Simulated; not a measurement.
Atom: Tl, net charge 0, doublet state.

Basis-set convergence of Hartree-Fock and CCSD correlation energies (hartree) with the program. Valence correlation only, unless marked. Open shells are spin-unrestricted. Spin-orbit coupling is left out. Frozen are the shells of the preceding noble gas and the d and f shells that filled before the atom's block. Past Kr the def2 sets carry scalar-relativistic core potentials.

| basis | functions | E(HF) | E(corr, CCSD) |
|---|---|---|---|
| def2-SVP | 26 | -171.51340 | -0.03138 |
| def2-TZVPP | 50 | -171.51500 | -0.03524 |
| def2-QZVPP | 82 | -171.51555 | -0.03634 |

Extrapolating the two largest sets (X = 3 and 4) as X^-3: E(corr) = (64·(-0.03634) - 27·(-0.03524))/37 = -0.0371 Eh, an estimate of the basis-set limit. The largest set recovers 97.8 % of it, the smallest 84.5 %.
